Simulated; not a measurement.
Molecule: C₃H₇O, net charge 0, doublet state. It need not be the lowest isomer of its formula. 
Structure (B3LYP-D3(BJ)/def2-TZVP minimum search):
```xyz
11

O      0.0206     1.3795    -0.0110
C     -0.0113     0.0189     0.2243
H      0.9198     1.7043     0.1107
C     -1.3468    -0.5681    -0.0515
C      1.2399    -0.7403    -0.0497
H     -1.5580    -0.6164    -1.1324
H      1.4614    -0.7956    -1.1292
H     -2.1355     0.0331     0.4041
H      2.1067    -0.2784     0.4343
H     -1.4108    -1.5833     0.3416
H      1.1619    -1.7630     0.3204
```
Charge 0, spin multiplicity 2.

Wanted: atomisation energy (electronic, to ground-state atoms), in kJ/mol. Correlated levels leave the core frozen unless marked. Open shells are spin-unrestricted. Spin-orbit coupling is left out. No relativistic terms. The coupled-cluster limit lacks core correlation, which all-electron functionals hold. CBS(X,Y): correlation extrapolated as X^-3; Hartree-Fock from the larger set. [CCSD(T)-MP2]/basis is that difference in the basis named.

| level | program | atomisation energy (kJ/mol) |
|---|---|---|
| HF/STO-3G | unnamed code | 3735.1 |
| HF/6-31G* | unnamed code | 3094.6 |
| RI-HF/cc-pVTZ | unnamed code | 3117.2 |
| RI-HF/cc-pVQZ | unnamed code | 3123.4 |
| SVWN5/def2-TZVPD | unnamed code | 4837.0 |
| BLYP-D3(BJ)/def2-TZVPD | unnamed code + dftd3 | 4213.1 |
| PBE0/STO-3G | unnamed code | 4914.0 |

Q: Estimate the value at RI-MP2/CBS(cc-pVTZ,cc-pVQZ)+[CCSD(T)-MP2]/cc-pVDZ as computed with an electronic-structure code.

A: 4219.7 kJ/mol
